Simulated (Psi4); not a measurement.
# C2H4OS (thioacetic acid): TPSS/def2-SVP

Aim: the vertical ionisation energy of C2H4OS (thioacetic acid) at TPSS/def2-SVP, from 2 runs. 

Program for the calculation: Psi4 1.11.

5 further runs of the same task are left out: 4 that didn't finish, 1 set aside as unsound or not needed.

## Step 1: The system as given

The species is C2H4OS (8 atoms), meant as a singlet with charge 0. SMILES: `CC(=O)S`. The shape is that of a PBE0-D4/def2-TZVP optimisation. This is one conformer, not always the lowest.

Bond lengths: C1–C2 1.502 Å, C2–O3 1.197 Å, C2–S4 1.790 Å, C1–H5 1.089 Å, C1–H6 1.091 Å, C1–H7 1.093 Å, S4–H8 1.343 Å. Angles: C1–C2–O3 124.3°, C1–C2–S4 112.8°, O3–C2–S4 122.9°, C2–C1–H5 109.1°, C2–C1–H6 111.9°, C2–C1–H7 108.4°, C2–S4–H8 94.2°, H5–C1–H6 110.6°, H5–C1–H7 108.7°, H6–C1–H7 108.0°.

## Step 2: Energy and forces at TPSS/def2-SVP

c2h4os.dat reads:

```
memory 2200 MB

molecule molecule1 {
  0 1
  C      0.009370     1.055190    -0.001860
  C      0.278630    -0.411990    -0.177640
  O      1.155120    -0.860900    -0.857880
  S     -0.880520    -1.440710     0.717560
  H      0.927940     1.610960    -0.185020
  H     -0.384160     1.280630     0.989940
  H     -0.737970     1.359090    -0.739990
  H     -0.368420    -2.592290     0.254890
  symmetry c1
}

set basis def2-SVP
set puream true
set e_convergence 1e-09
set d_convergence 1e-08
set scf_type pk
set dft_radial_points 99
set dft_spherical_points 590

gradient('tpss')
print_variables()
```

Launch:

```bash
psi4 -i c2h4os.dat -o c2h4os.out -n 1
```

c2h4os.out, shortened:

```text
[...]
  Running in c1 symmetry.
[...]
  Nuclear repulsion =  154.200136318152857
[...]
  Multiplicity = 1
[...]
  Nalpha       = 20
  Nbeta        = 20
[...]
    Number of basis functions: 80
[...]
   @RKS iter   1:  -551.52386840061126   -2.56139e-02   1.00836e-02 ADIIS/DIIS
[...]
   @RKS iter  13:  -551.84933672703210   -2.27374e-13   1.97474e-09 DIIS
[...]
    Orbital Energies [Eh]
    ---------------------
    Doubly Occupied:
       1A    -88.354181     2A    -18.894512     3A    -10.107911
       4A    -10.023073     5A     -7.755846     6A     -5.742698
       7A     -5.737993     8A     -5.732589     9A     -0.981630
      10A     -0.732182    11A     -0.678121    12A     -0.500554
      13A     -0.432741    14A     -0.420535    15A     -0.405321
      16A     -0.362726    17A     -0.347360    18A     -0.342751
      19A     -0.241682    20A     -0.224808
[...]
  @RKS Final Energy:  -551.84933672703210
   => Energetics <=
    Nuclear Repulsion Energy =            154.2001363181528575
    One-Electron Energy =               -1064.2092235588847871
    Two-Electron Energy =                 404.8077398627618777
    DFT Exchange-Correlation Energy =     -46.6479893490620583
    Empirical Dispersion Energy =           0.0000000000000000
    VV10 Nonlocal Energy =                  0.0000000000000000
    Total Energy =                       -551.8493367270320960
[...]
 Multipole Moments:
 ------------------------------------------------------------------------------------
     Multipole            Electronic (a.u.)      Nuclear  (a.u.)        Total (a.u.)
 ------------------------------------------------------------------------------------
 L = 1.  Multiply by 2.5417464519 to convert [e a0] to [Debye]
 Dipole X            :         -0.1663221           -0.2074473           -0.3737694
 Dipole Y            :         -3.6394305            4.0221651            0.3827346
 Dipole Z            :          0.2750552           -0.0529574            0.2220978
 Magnitude           :                                                    0.5792381
[...]
  -Total Gradient:
     Atom            X                  Y                   Z
    ------   -----------------  -----------------  -----------------
       1        0.001334281517    -0.001550740326    -0.000963703531
       2        0.007855085218    -0.007252736043    -0.007209266208
       3       -0.019695629111     0.010178438532     0.015524397398
       4        0.011503653339     0.002005333908    -0.009002458946
       5       -0.006629257238    -0.004074301016     0.001431515288
       6        0.002830307615    -0.002102688996    -0.007163674880
       7        0.005255810273    -0.002858311656     0.005233002303
       8       -0.002456597973     0.005651507735     0.002150024434
[...]
```

Run time: 30 s. Hardware: 1 thread of Intel Xeon 6975P-C (Granite Rapids), shared host; peak memory 1.4 GiB.

## Step 3: The doublet cation: a single-point energy at UTPSS/def2-SVP

c2h4os.in reads:

```
memory 2.2 GB

molecule {
  1 2
  C
  C 1 R2
  O 2 R3 1 A3
  S 2 R4 3 A4 1 D4
  H 1 R5 2 A5 3 D5
  H 1 R6 5 A6 2 D6
  H 1 R7 5 A7 6 D7
  H 4 R8 2 A8 3 D8

  R2 = 1.502004
  R3 = 1.196863
  A3 = 124.3448
  R4 = 1.78977
  A4 = 122.88701
  D4 = 178.65562
  R5 = 1.089128
  A5 = 109.12214
  D5 = -25.06441
  R6 = 1.090576
  A6 = 110.59696
  D6 = 123.51047
  R7 = 1.093484
  A7 = 108.72832
  D7 = 118.48254
  R8 = 1.342552
  A8 = 94.22126
  D8 = -2.1254
  units angstrom
  symmetry c1
  no_reorient
  no_com
}

set globals {
  basis def2-SVP
  reference uks
  puream true
  e_convergence 1e-09
  d_convergence 1e-08
  scf_type pk
  dft_radial_points 99
  dft_spherical_points 590
  maxiter 100
}

energy_value, wavefunction = energy("tpss", return_wfn=True)
oeprop(wavefunction, "LOWDIN_CHARGES", "WIBERG_LOWDIN_INDICES", "MAYER_INDICES")
```

Launch:

```bash
psi4 -n 1 c2h4os.in c2h4os.out
```

c2h4os.out, shortened:

```text
[...]
  Running in c1 symmetry.
[...]
  Nuclear repulsion =  154.200146608682161
[...]
  Multiplicity = 2
[...]
  Nalpha       = 20
  Nbeta        = 19
[...]
    Number of basis functions: 80
[...]
   @UKS iter   1:  -551.14679041967293    3.51465e-01   9.81743e-03 DIIS/ADIIS
[...]
   @UKS iter  20:  -551.49275712552378   -5.68434e-13   6.99860e-09 DIIS
[...]
   @S^2 Observed:                7.555396017E-01
[...]
    Orbital Energies [Eh]
    ---------------------
    Alpha Occupied:
       1A    -88.637500     2A    -19.253606     3A    -10.388531
       4A    -10.258523     5A     -8.036803     6A     -6.026243
       7A     -6.019112     8A     -6.012400     9A     -1.315297
      10A     -1.001794    11A     -0.928685    12A     -0.763328
      13A     -0.717423    14A     -0.699631    15A     -0.684663
      16A     -0.612013    17A     -0.596670    18A     -0.591270
      19A     -0.549014    20A     -0.502843
    Alpha Virtual:
      21A     -0.323338    22A     -0.250351    23A     -0.179390
      24A     -0.117993    25A     -0.083473    26A     -0.068923
[...]
  @UKS Final Energy:  -551.49275712552378
   => Energetics <=
    Nuclear Repulsion Energy =            154.2001466086821608
    One-Electron Energy =               -1053.3094661671075301
    Two-Electron Energy =                 393.8973241891139310
    DFT Exchange-Correlation Energy =     -46.2807617562123923
    Empirical Dispersion Energy =           0.0000000000000000
    VV10 Nonlocal Energy =                  0.0000000000000000
    Total Energy =                       -551.4927571255237808
[...]
 Multipole Moments:
 ------------------------------------------------------------------------------------
     Multipole            Electronic (a.u.)      Nuclear  (a.u.)        Total (a.u.)
 ------------------------------------------------------------------------------------
 L = 1.  Multiply by 2.5417464519 to convert [e a0] to [Debye]
 Dipole X            :         -0.0067967           -0.0911937           -0.0979904
 Dipole Y            :          0.8653987           -0.7311065            0.1342923
 Dipole Z            :          3.5496793           -3.9599011           -0.4102218
 Magnitude           :                                                    0.4426268
[...]
```

It took 58 s on 1 thread of Intel Xeon 6975P-C (Granite Rapids), shared host; peak memory 1.4 GiB.

## Step 4: Results

At TPSS/def2-SVP:

| quantity | value |
| --- | --- |
| singlet C2H4OS: total energy | -551.84934 Eh |
| singlet C2H4OS: dipole moment | 1.47 D |
| singlet C2H4OS: HOMO energy | -6.12 eV |
| singlet C2H4OS: LUMO energy | -1.34 eV |
| singlet C2H4OS: HOMO–LUMO gap | 4.77 eV |
| singlet C2H4OS: largest force on an atom | 1.392 eV/Å |
| doublet cation: total energy | -551.49276 Eh |
| doublet cation: HOMO energy (highest over α and β) | -13.48 eV |
| doublet cation: LUMO energy (lowest over α and β) | -13.21 eV |
| doublet cation: ⟨S²⟩ | 0.756 |
| vertical ionisation energy (to the doublet cation) | 9.703 eV |

The vertical ionisation energy comes to 9.70 eV (936 kJ/mol). The largest force (singlet C2H4OS) is 1.39 eV/Å: the shape isn't a stationary point for this species at this level. The negative HOMO energy of the first species, 6.12 eV, lies 3.59 eV below that difference.
